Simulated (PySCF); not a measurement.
Cost against size for one kind of job: PBE0-D3(BJ)/def2-SVP geometry optimisation, gas phase in PySCF 2.14.0; work: geometry optimisation from a GFN2-xTB start. Hardware: one thread of an x86-64 server, on a shared host. The host was shared with other jobs, so the times are rough.

```csv
species (SMILES),atoms,electrons,basis functions,SCF cycles,gradient evaluations,wall time
[Li][C]#CC#N,5,28,65,25,4,8.8 s
CB(Cl)Cl,7,48,79,30,5,8.3 s
S=C=CBr,5,64,83,45,6,18 s
c1cnsn1,7,44,84,33,5,?
COB(F)P,10,48,99,32,5,?
C1C[NH2]->[Cu+2]2(<-[NH2]1)<-[NH2]CC[NH2]->2 (charge +2 and doublet state),25,95,223,47,7,3.9 min
```

**Question.** Estimate the withheld figures.

**Answer.** `c1cnsn1`: 18 s; `COB(F)P`: 20 s.

**Question.** With all rows, how does the wall time grow with the number of basis functions N?

**Answer.** A straight line through log(time) against log(N) has slope 2.8 between N = 65 and 223, and the rows scatter about it by a factor of about 1.3 (standard error of the fit). This is a fit to these rows, whose iteration counts differ, not the method's formal scaling.

**Question.** Which species took longest, and how many times the shortest run?

**Answer.** `C1C[NH2]->[Cu+2]2(<-[NH2]1)<-[NH2]CC[NH2]->2`, at 3.9 min: about 28 times the shortest (8.3 s).
